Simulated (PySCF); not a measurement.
**N-ethylacetamide (CCNC(C)=O, C4H9NO)**

Geometry:
| atom | x (Å) | y (Å) | z (Å) |
| --- | --- | --- | --- |
| C1 | -2.126 | -0.231 | 0.194 |
| C2 | -1.127 | -0.109 | -0.946 |
| N3 | 0.226 | -0.412 | -0.550 |
| C4 | 1.206 | 0.536 | -0.489 |
| C5 | 2.541 | 0.024 | 0.008 |
| O6 | 1.024 | 1.693 | -0.810 |
| H7 | -2.146 | -1.253 | 0.608 |
| H8 | -1.873 | 0.462 | 1.010 |
| H9 | -3.143 | 0.005 | -0.154 |
| H10 | -1.100 | 0.922 | -1.326 |
| H11 | -1.424 | -0.760 | -1.787 |
| H12 | 0.438 | -1.348 | -0.229 |
| H13 | 2.457 | -0.347 | 1.041 |
| H14 | 2.905 | -0.804 | -0.620 |
| H15 | 3.264 | 0.847 | -0.021 |

The calculation used PySCF, quadratic response CAM-B3LYP/def2-TZVPD first hyperpolarisability, Taylor convention, gas phase. Geometry: PBE0-D3(BJ)/def2-SVP.

(1) Give the tensor of the second harmonic β(−2ω;ω,ω) at 1064 nm in the axes of these coordinates.

Results:

(1) In au, Taylor convention; rows are the first index (the induced dipole):
|  | xx | yy | zz | xy | xz | yz |
| --- | --- | --- | --- | --- | --- | --- |
| x | +7.7 | -51.2 | +19.0 | -27.9 | -1.9 | +1.2 |
| y | -28.6 | +42.9 | +28.1 | -52.4 | +1.4 | -18.4 |
| z | -1.6 | -18.1 | -30.2 | +1.7 | +18.5 | +28.0 |

Norm of βᵢ = ⅓ Σⱼ (βᵢⱼⱼ + βⱼᵢⱼ + βⱼⱼᵢ): 70.8 au, hyper-Rayleigh value 45.5 au.

The PySCF run behind this (15 atoms in its input) took 53 s (wall time) on one thread of Arm Neoverse V1, with a peak memory of 1.1 GiB. The host was shared, so the time is rough.
